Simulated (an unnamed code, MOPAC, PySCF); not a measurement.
System: C₄H₃O, charge 0, multiplicity 2. SMILES: c1c[c]oc1
Structure (B3LYP-D3(BJ)/def2-TZVP (unnamed code) minimum search):
```
C
C 1 1.3541
H 2 1.0744 1 134.70
H 1 1.0774 2 126.30 3 0.00
O 2 1.3837 3 115.79 1 -180.00
C 5 1.3270 2 105.68 3 180.00
C 6 1.3513 5 114.05 2 0.00
H 7 1.0745 6 128.18 5 -180.00
```
Charge 0, spin multiplicity 2.

Unscaled harmonic wavenumbers (cm⁻¹) in rising order, each level at the stationary point that it reaches from this structure (no distance between atoms moves by over 0.3 Å); the order of modes can differ between levels, and a negative number is imaginary. B3LYP-D3(BJ)/def2-TZVP (PySCF, at the structure above): 493, 610, 712, 779, 861, 871, 880, 1003, 1023, 1100, 1172, 1236, 1362, 1455, 1572, 3246, 3282, 3292.

PM3 (MOPAC): 258, 418, 664, 771, 820, 844, 886, 928, 1021, 1054, 1137, 1302, 1326, 1417, 1519, 3120, 3148, 3165. Zero-point energy 34.0 against 35.7 kcal/mol; where all levels lie over 400 cm⁻¹, the wavenumbers are on average 0.955 times those of B3LYP-D3(BJ)/def2-TZVP.

HF/6-31G* (unnamed code): 614, 630, 781, 844, 923, 939, 951, 1060, 1136, 1158, 1255, 1360, 1446, 1549, 1662, 3436, 3463, 3483. Zero-point energy 38.2 against 35.7 kcal/mol; where all levels lie over 400 cm⁻¹, the wavenumbers are on average 1.070 times those of B3LYP-D3(BJ)/def2-TZVP.
